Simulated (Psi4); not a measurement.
# UHF/STO-3G run of CH2NO (SMILES C=N[O])

What is the energy change on altering one bond length of CH2NO at UHF/STO-3G? 

The calculation is run with Psi4 1.11.

**1. The structure to begin with**

CH2NO has 5 atoms, charge 0, and is taken as a doublet. As SMILES, `C=N[O]`. The coordinates come from a GFN2-xTB relaxation.

Bond lengths: C1–N2 1.249 Å, N2–O3 1.213 Å, C1–H4 1.088 Å, C1–H5 1.076 Å. Angles: C1–N2–O3 141.9°, N2–C1–H4 123.2°, N2–C1–H5 118.4°, H4–C1–H5 118.4°.

**2. The energy at UHF/STO-3G**

File input.inp:

```
memory 1.6 GB

molecule system {
  0 2
  C     -0.360350     0.293030    -0.157290
  N      0.651970    -0.149800     0.425370
  O      1.319840    -1.154690     0.548480
  H     -0.973290    -0.307680    -0.826120
  H     -0.638170     1.319140     0.009570
  symmetry c1
}

set basis STO-3G
set reference uhf
set puream true
set e_convergence 1e-09
set d_convergence 1e-08
set scf_type pk
set maxiter 200

E, wfn = energy("scf", return_wfn=True)
oeprop(wfn, "MULLIKEN_CHARGES", "MAYER_INDICES", "WIBERG_LOWDIN_INDICES")
```

Launch:

```sh
$ psi4 input.inp input.out -n 1
```

input.out:

```text
[...]
  Running in c1 symmetry.
[...]
  Nuclear repulsion =   65.778317617365190
[...]
  Multiplicity = 2
[...]
  Nalpha       = 12
  Nbeta        = 11
[...]
    Number of basis functions: 17
[...]
   @UHF iter   1:  -165.93237697863020   -1.54140e+00   1.95665e-02 ADIIS/DIIS
[...]
   @UHF iter  24:  -166.03672711651970   -2.27374e-13   2.23846e-09 DIIS
[...]
   @S^2 Observed:                1.006886333E+00
[...]
    Orbital Energies [Eh]
    ---------------------
    Alpha Occupied:
       1A    -20.401558     2A    -15.467718     3A    -11.080654
       4A     -1.496684     5A     -1.116028     6A     -0.769314
       7A     -0.694768     8A     -0.643522     9A     -0.639627
      10A     -0.545786    11A     -0.343234    12A     -0.340384
    Alpha Virtual:
      13A      0.312545    14A      0.612040    15A      0.675440
      16A      0.815165    17A      1.074458
    Beta Occupied:
[...]
  @UHF Final Energy:  -166.03672711651970
   => Energetics <=
    Nuclear Repulsion Energy =             65.7783176173651896
    One-Electron Energy =                -357.4571826881090146
    Two-Electron Energy =                 125.6421379542241255
    Total Energy =                       -166.0367271165196996
  UHF NO Occupations:
  HONO-2 :   10  A 1.9984484
  HONO-1 :   11  A 1.8663041
[...]
 Multipole Moments:
 ------------------------------------------------------------------------------------
     Multipole            Electronic (a.u.)      Nuclear  (a.u.)        Total (a.u.)
 ------------------------------------------------------------------------------------
 L = 1.  Multiply by 2.5417464519 to convert [e a0] to [Debye]
 Dipole X            :          2.0969915           -2.5421131           -0.4451217
 Dipole Y            :         -1.5029004            1.6267012            0.1238007
 Dipole Z            :          0.9947165           -1.2766059           -0.2818894
 Magnitude           :                                                    0.5412223
[...]
  Mulliken Charges: (a.u.)
   Center  Symbol    Alpha    Beta     Spin     Total
       1     C     2.68427  3.33887 -0.65459 -0.02314
       2     N     3.86383  3.23754  0.62629 -0.10137
       3     O     4.46926  3.56727  0.90198 -0.03653
       4     H     0.50133  0.42531  0.07602  0.07336
       5     H     0.48131  0.43101  0.05030  0.08768
   Total alpha = 12.00000, Total beta = 11.00000, Total charge = -0.00000
  Mayer Bond Indices:
  Total Bond Index:
[...]
```

It took 1.6 s on 1 thread of AMD EPYC 9R45 (Zen 5), shared host; peak memory 0.18 GiB.

**3. The distorted shape: energy and gradient at UHF/STO-3G**

File job.in:

```
memory 1.6 GB

molecule m {
  0 2
  C     -0.053877     0.593388     0.177128
  N      0.958443     0.150558     0.759788
  O      1.626313    -0.854332     0.882898
  H     -0.973290    -0.307680    -0.826120
  H     -0.331697     1.619498     0.343988
  symmetry c1
  no_reorient
  no_com
}

set globals {
  basis STO-3G
  reference uhf
  puream true
  e_convergence 1e-09
  d_convergence 1e-08
  scf_type pk
  maxiter 200
}

E, wfn = gradient("scf", return_wfn=True)
oeprop(wfn, "LOWDIN_CHARGES", "DIPOLE", "MAYER_INDICES")
print_variables()
```

Launch:

```sh
$ psi4 -i job.in -o job.out -n 1
```

job.out:

```text
[...]
  Running in c1 symmetry.
[...]
  Nuclear repulsion =   64.234786646788407
[...]
  Multiplicity = 2
[...]
  Nalpha       = 12
  Nbeta        = 11
[...]
    Number of basis functions: 17
[...]
   @UHF iter   1:  -165.79692417810742   -1.63869e+00   2.07756e-02 ADIIS/DIIS
[...]
   @UHF iter  23:  -165.93270283133532   -3.41061e-13   5.16775e-09 DIIS
[...]
   @S^2 Observed:                1.377361839E+00
[...]
    Orbital Energies [Eh]
    ---------------------
    Alpha Occupied:
       1A    -20.396163     2A    -15.475460     3A    -11.071393
       4A     -1.494260     5A     -1.108519     6A     -0.731361
       7A     -0.687131     8A     -0.646485     9A     -0.589858
      10A     -0.486666    11A     -0.345895    12A     -0.343817
    Alpha Virtual:
      13A      0.329281    14A      0.337964    15A      0.613866
      16A      0.817898    17A      1.073525
    Beta Occupied:
[...]
  @UHF Final Energy:  -165.93270283133532
   => Energetics <=
    Nuclear Repulsion Energy =             64.2347866467884074
    One-Electron Energy =                -354.4343711390348517
    Two-Electron Energy =                 124.2668816609111246
    Total Energy =                       -165.9327028313353480
  UHF NO Occupations:
  HONO-2 :   10  A 1.8464194
  HONO-1 :   11  A 1.8144662
[...]
  -Total Gradient:
     Atom            X                  Y                   Z
    ------   -----------------  -----------------  -----------------
       1        0.113028828517     0.033049825424     0.095125508859
       2        0.002011855170    -0.088961773709    -0.030907847903
       3       -0.071799646500     0.118949420788    -0.009409067555
       4       -0.053199186408    -0.052831325340    -0.058296334693
       5        0.009958149220    -0.010206147162     0.003487741292
[...]
 Multipole Moments:
 ------------------------------------------------------------------------------------
     Multipole            Electronic (a.u.)      Nuclear  (a.u.)        Total (a.u.)
 ------------------------------------------------------------------------------------
 L = 1.  Multiply by 2.5417464519 to convert [e a0] to [Debye]
 Dipole X            :        -34.6072298           34.1877081           -0.4195217
 Dipole Y            :          1.9407245           -1.7170127            0.2237118
 Dipole Z            :        -24.7220521           24.4952650           -0.2267871
 Magnitude           :                                                    0.5267617
[...]
```

Wall time 1.6 s (1 thread of AMD EPYC 9R45 (Zen 5), shared host); peak memory 0.18 GiB.

**4. Summary of results**

Level: UHF/STO-3G.

| quantity | value |
| --- | --- |
| first shape: total energy | -166.03673 Eh |
| first shape: dipole moment | 1.38 D |
| first shape: HOMO energy (highest over α and β) | -9.16 eV |
| first shape: LUMO energy (lowest over α and β) | 7.83 eV |
| first shape: ⟨S²⟩ | 1.007 |
| distorted shape: total energy | -165.93270 Eh |
| distorted shape: dipole moment | 1.34 D |
| distorted shape: HOMO energy (highest over α and β) | -9.29 eV |
| distorted shape: LUMO energy (lowest over α and β) | 7.30 eV |
| distorted shape: ⟨S²⟩ | 1.377 |
| distorted shape: largest force on an atom | 7.784 eV/Å |
| energy change with the C1–H4 bond stretched from 1.088 to 1.632 Å | 2.831 eV |

**Reading.** With the C1–H4 bond stretched from 1.088 to 1.632 Å the energy rises by 2.83 eV (273 kJ/mol). The first shape isn't relaxed at this level, so the change isn't measured from a minimum. The minimal basis adds a large error of its own. ⟨S²⟩ (first shape) is 1.01 where a pure doublet has 0.75: the reference is spin-contaminated. ⟨S²⟩ (distorted shape) is 1.38 where a pure doublet has 0.75: the reference is spin-contaminated.
